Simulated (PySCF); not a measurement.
Frontier levels across methods

Compound: 5-methyl-isothiazole, C4H5NS.
SMILES with atom numbers: `[CH3:1][c:2]1[cH:3][cH:4][n:5][s:6]1` (hydrogens: H7, H8, H9 on C1; H10 on C3; H11 on C4)

Geometry (PBE0-D3(BJ)/def2-SVP, Å), atoms numbered from 1 in this order:
```
atom  x, y, z in Å
C1    -1.701    0.385    0.348
C2    -0.236    0.117    0.275
C3     0.509   -0.338   -0.788
C4     1.883   -0.440   -0.436
N5     2.207   -0.100    0.789
S6     0.838    0.370    1.597
H7    -2.153   -0.069    1.242
H8    -1.908    1.466    0.386
H9    -2.207   -0.026   -0.537
H10    0.093   -0.587   -1.765
H11    2.675   -0.779   -1.110
```

Basis pcSseg-2 throughout (PySCF), one geometry. Geometry: PBE0-D3(BJ)/def2-SVP; no solvent, vibrations or thermal averaging.

Question: How do the orbital energies, the gap and the dipole change with the method?

Answer: 
| method | kind | HOMO (eV) | LUMO (eV) | gap (eV) | μ (D) | SCF cycles |
| --- | --- | --- | --- | --- | --- | --- |
| BLYP | GGA | -6.23 | -1.65 | 4.59 | 2.94 | 18 |
| B97-D | GGA | -6.34 | -1.70 | 4.63 | 2.96 | 16 |
| OPBE | GGA | -6.40 | -1.71 | 4.69 | 2.91 | 17 |
| PBE | GGA | -6.41 | -1.78 | 4.63 | 2.94 | 18 |
| KT2 | GGA | -6.42 | -1.74 | 4.68 | 2.92 | 17 |
| KT3 | GGA | -6.42 | -1.75 | 4.67 | 2.88 | 16 |
| BP86 | GGA | -6.49 | -1.86 | 4.63 | 2.97 | 16 |
| LDA | LDA | -6.58 | -1.97 | 4.61 | 3.05 | 17 |
| B97-2 | global hybrid | -7.21 | -0.96 | 6.25 | 3.04 | 15 |
| B3LYP | global hybrid | -7.23 | -1.12 | 6.11 | 3.04 | 14 |
| PBE0 | global hybrid | -7.45 | -0.91 | 6.54 | 3.06 | 14 |
| mPW1PW91 | global hybrid | -7.47 | -0.93 | 6.54 | 3.06 | 14 |
| BHandHLYP | global hybrid | -8.32 | 0.07 | 8.39 | 3.17 | 14 |
| CAM-B3LYP | range-separated hybrid | -8.69 | 0.15 | 8.84 | 3.12 | 14 |
| wB97X-D | range-separated hybrid | -9.23 | 0.83 | 10.06 | 3.11 | 15 |
| HF | Hartree–Fock | -9.62 | 2.50 | 12.11 | 3.36 | 13 |
| LC-wPBE | range-separated hybrid | -10.00 | 1.18 | 11.19 | 3.16 | 15 |

The HOMO spans 3.77 eV, from BLYP down to LC-wPBE, and the gap runs from 4.59 eV (BLYP) to 12.11 eV (HF). Over the methods BLYP (0 %), B97-D (0 %), OPBE (0 %), PBE (0 %), KT2 (0 %), KT3 (0 %), BP86 (0 %), LDA (0 %), B97-2 (21 %), B3LYP (20 %), PBE0 (25 %), mPW1PW91 (25 %), BHandHLYP (50 %), HF (100 %), a straight line through the gap against the share of exact exchange rises by 0.75 eV for each 10 % (correlation coefficient 1.000). The dipole ranges from 2.88 D (KT3) to 3.36 D (HF). This basis has no diffuse functions.

The vertical ΔSCF ionisation energy at B3LYP/def2-SVPD is 9.53 eV; −ε(HOMO) comes closest to it with HF (9.62 eV).

Timing: 18 timed runs behind this (inputs of 11 atoms) needed 20 s to 2.6 min of wall time each (median 53 s), on one thread (processor not recorded). For example: HF/pcSseg-2 NMR shielding, 20 s; mPW1PW91/pcSseg-2 NMR shielding, 37 s; B97-2/pcSseg-2 NMR shielding, 52 s; OPBE/pcSseg-2 NMR shielding, 54 s; wB97X-D/pcSseg-2 NMR shielding, 63 s; TDDFT B3LYP/def2-SVPD, 2.6 min. This isn't a like-for-like benchmark.
